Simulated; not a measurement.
Compare A (`C1=CC=CCC=C1`) with its isomer B (`C1[C@H]2[C@@H]3[C@H]2[C@@H]2[C@H]1[C@H]32`).

Isolated molecules relaxed with PBE0-D4/def2-TZVP; ΔE leaves out vibrations. CBS: MP2 limit from def2 TZ/QZ plus the TZ coupled-cluster correction, frozen cores. DFT in def2-TZVPP.

Task: Which is lower in electronic energy at CCSD(T)/CBS, and by how much? (Best estimate.)

Result: the program gave: A, by 150.9 kJ/mol.

Task: Give E(B) − E(A) in kJ/mol with BLYP-D4, LDA (SPW92), CCSD(T)/def2-SVP, ωB97M-V, MP2/def2-TZVPP, PBE0-D4, PBE-D4. (Estimate.)

Result: the program gave: BLYP-D4 220.2, LDA (SPW92) 101.0, CCSD(T)/def2-SVP 143.8, ωB97M-V 130.0, MP2/def2-TZVPP 130.3, PBE0-D4 118.6, PBE-D4 142.1. None reverses the order clearly.

Task: Does the order hold for the free energy at 298.15 K (harmonic terms from PBE0-D4)? (Estimate.)

Result: the program gave: Yes: G(B) − G(A) = +157.6 kJ/mol.

Largest T1 diagnostic: 0.011.

In def2-TZVPP, CCSD(T) changes the Hartree–Fock value by −30.1 kJ/mol (the triples alone add +6.9 kJ/mol) and MP2 changes it by −49.2 kJ/mol. Leaving LDA and LC-ωPBE aside and taking each functional with its dispersion term where it has one, the values, not all of them listed here, spread over 113.9 kJ/mol, from PBE-QIDH to BLYP-D4. LDA lies −38.9 kJ/mol from PBE without D4.

Wall times of runs on species here (15 atoms): LC-wPBE/def2-TZVPP single point (2 runs), 2.5 to 4.2 s each; PBE0-D4/def2-TZVP vibrational analysis (2 runs), 2.4 to 3.8 min each. They ran on one NVIDIA H100 GPU, with 2 threads of AMD EPYC 7R13. The hosts and some GPUs were shared with other jobs. The program was a development build.
